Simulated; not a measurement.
**C3H6O2: rigid torsion scan from a Python script**

Wanted for C3H6O2: a rigid torsion scan. SMILES: CCOC=O.

Program: an electronic-structure code through its Python package. Level of theory: CAM-B3LYP/def2-SVP. These are calculated values, not measurements.

### Step 1. The structure

Bond lengths: C1–C2 1.516 Å, C2–O3 1.433 Å, O3–C4 1.356 Å, C4–O5 1.220 Å, C1–H6 1.094 Å, C1–H7 1.095 Å, C1–H8 1.095 Å, C2–H9 1.096 Å, C2–H10 1.096 Å, C4–H11 1.101 Å. Angles (14 of 16 angles, heavy atoms first): C1–C2–O3 108.2°, C2–O3–C4 114.0°, O3–C4–O5 126.7°, C1–C2–H9 109.7°, C1–C2–H10 109.7°, O3–C2–H9 109.7°, O3–C2–H10 109.7°, C2–C1–H6 110.9°, C2–C1–H7 110.6°, C2–C1–H8 110.6°, O3–C4–H11 109.0°, O5–C4–H11 124.4°, H9–C2–H10 109.7°, H6–C1–H7 108.8°.

The script holds or builds the structure itself.

### Step 2. The code

The input, torsion_c3h6o2.py:

```python
# -*- coding: utf-8 -*-
import dft as az
from ase import Atoms

BASIS = "def2-SVP"
XC = "cam_b3lyp"
FORCE_TOL = 0.02


def main():
    atoms = Atoms(["C", "C", "O", "C", "O", "H", "H", "H", "H", "H", "H"], positions=[
        (-1.5797, 0.2381, 0.2754),
        (-0.2053, -0.3872, 0.1364),
        (0.7069, 0.6277, -0.2998),
        (1.9803, 0.1915, -0.4631),
        (2.3921, -0.942, -0.2771),
        (-2.3132, -0.5018, 0.6078),
        (-1.5572, 1.0624, 0.9959),
        (-1.9101, 0.6592, -0.6799),
        (-0.2399, -1.1958, -0.6024),
        (0.1195, -0.7852, 1.1043),
        (2.6065, 1.0331, -0.7974),
    ])

    first = (
        az.Crystal.molecule_from_ase(atoms).calculation()
        .basis(gaussian=BASIS)
        .functional(XC)
        .relax(force_tolerance=FORCE_TOL, max_steps=80)
    )
    atoms.positions = first.run().report["positions_ang"]

    start = atoms.get_dihedral(2, 1, 0, 5)
    energies = {}
    for turn in range(0, 121, 15):
        turned = atoms.copy()
        turned.set_dihedral(2, 1, 0, 5, start + turn, indices=[0, 5, 6, 7])
        setup = (
            az.Crystal.molecule_from_ase(turned).calculation()
            .basis(gaussian=BASIS)
            .functional(XC)
        )
        energies[round((start + turn) % 360)] = setup.run().report["free_energy_ev"]
    floor = min(energies.values())
    print("dihedral O2-C1-C0-H5 (deg)   E - E(min) (kJ/mol)")
    for angle, e in sorted(energies.items()):
        print(f"{angle:8d} {96.485332 * (e - floor):14.3f}  " + "#" * int(30 * (e - floor) / max(max(energies.values()) - floor, 1e-9)))


if __name__ == "__main__":
    main()
```

### Step 3. What the engine is handed

The package turns the script's settings into the engine's input (first run):

```yaml
crystal:
  periodic: [false, false, false]
  atoms:
    - { symbol: C, position_ang: [-1.5797, 0.2381, 0.2754] }
    - { symbol: C, position_ang: [-0.2053, -0.3872, 0.1364] }
    - { symbol: O, position_ang: [0.7069, 0.6277, -0.2998] }
    - { symbol: C, position_ang: [1.9803, 0.1915, -0.4631] }
    - { symbol: O, position_ang: [2.3921, -0.942, -0.2771] }
    - { symbol: H, position_ang: [-2.3132, -0.5018, 0.6078] }
    - { symbol: H, position_ang: [-1.5572, 1.0624, 0.9959] }
    - { symbol: H, position_ang: [-1.9101, 0.6592, -0.6799] }
    - { symbol: H, position_ang: [-0.2399, -1.1958, -0.6024] }
    - { symbol: H, position_ang: [0.1195, -0.7852, 1.1043] }
    - { symbol: H, position_ang: [2.6065, 1.0331, -0.7974] }
basis:
  gaussian:
    orbitals: def2-SVP
hamiltonian:
  xc: cam_b3lyp
relax:
  f_tol: 0.02
  max_steps: 80
```

### Step 4. Launch

Started as:

```
> python torsion_c3h6o2.py
```

The log of the run:

```text
dihedral O2-C1-C0-H5 (deg)   E - E(min) (kJ/mol)
     180          0.000
     195          2.150  ####
     210          7.391  ##############
     225         12.715  #########################
     240         14.974  ##############################
     255         12.807  #########################
     270          7.536  ###############
     285          2.290  ####
     300          0.083
```

Run time: 22 s. Hardware: 1 thread of AMD EPYC 9B45 (Zen 5), shared host; peak memory 0.32 GiB.

Lines on the test bed's own set-up are left out of the output.

A comment line of the script is reworded here; the code is as run.

### Step 5. How the relaxation of run 0 went

Step by step:

```csv
step,energy from step 1 (eV),largest force component (eV/Å)
1,0.0000,2.0330
2,-0.0655,0.4585
3,-0.0706,0.1257
4,-0.0702,0.1541
5,-0.0708,0.0516
6,-0.0708,0.0123
```

Step 1 is the start. Step 4 was tried and not accepted.

Before: Bond lengths: C1–C2 1.516 Å, C2–O3 1.433 Å, O3–C4 1.356 Å, C4–O5 1.220 Å, C1–H6 1.094 Å, C1–H7 1.095 Å, C1–H8 1.095 Å, C2–H9 1.096 Å, C2–H10 1.096 Å, C4–H11 1.101 Å. Angles (14 of 16 angles, heavy atoms first): C1–C2–O3 108.2°, C2–O3–C4 114.0°, O3–C4–O5 126.7°, C1–C2–H9 109.7°, C1–C2–H10 109.7°, O3–C2–H9 109.7°, O3–C2–H10 109.7°, C2–C1–H6 110.9°, C2–C1–H7 110.6°, C2–C1–H8 110.6°, O3–C4–H11 109.0°, O5–C4–H11 124.4°, H9–C2–H10 109.7°, H6–C1–H7 108.8°.

After: Bond lengths: C1–C2 1.509 Å, C2–O3 1.432 Å, O3–C4 1.329 Å, C4–O5 1.197 Å, C1–H6 1.100 Å, C1–H7 1.099 Å, C1–H8 1.099 Å, C2–H9 1.101 Å, C2–H10 1.101 Å, C4–H11 1.110 Å. Angles (14 of 16 angles, heavy atoms first): C1–C2–O3 108.0°, C2–O3–C4 116.5°, O3–C4–O5 125.5°, C1–C2–H9 112.1°, C1–C2–H10 112.1°, O3–C2–H9 108.8°, O3–C2–H10 108.8°, C2–C1–H6 110.0°, C2–C1–H7 110.9°, C2–C1–H8 110.9°, O3–C4–H11 109.6°, O5–C4–H11 124.9°, H9–C2–H10 106.9°, H6–C1–H7 108.4°.

Run 0 is this relaxation; the runs after it count from 1.

### Step 6. What each run gave

From the records of these 9 runs:

| run | turn (°) | energy from run 1 (eV) | SCF cycles | CPU time (s) |
| --- | --- | --- | --- | --- |
| 1 | 0 | 0.0000 | 17 | 1 |
| 2 | 15 | 0.0223 | 17 | 1 |
| 3 | 30 | 0.0766 | 17 | 1 |
| 4 | 45 | 0.1318 | 17 | 1 |
| 5 | 60 | 0.1552 | 17 | 1 |
| 6 | 75 | 0.1327 | 17 | 1 |
| 7 | 90 | 0.0781 | 17 | 1 |
| 8 | 105 | 0.0237 | 17 | 1 |
| 9 | 120 | 0.0009 | 17 | 1 |

### Step 7. Results

```
              quantity     value
         runs compared         9
       range of energy  0.155 eV
lowest point, turn (°)         0
```

**Reading.** The lowest point lies at a turn of 0°, the highest 0.155 eV (15.0 kJ/mol) above it at 60°. The grid can miss the true lowest and highest points, and the rest of the molecule is held rigid. Run 0: After 4 moves the largest shift is 0.036 Å. The scan is rigid and the energies are electronic, in a modest basis. With rigid groups the curve can differ much from the relaxed path, the start wasn't checked as a minimum of this torsion, and equivalent turns needn't return to the same energy.
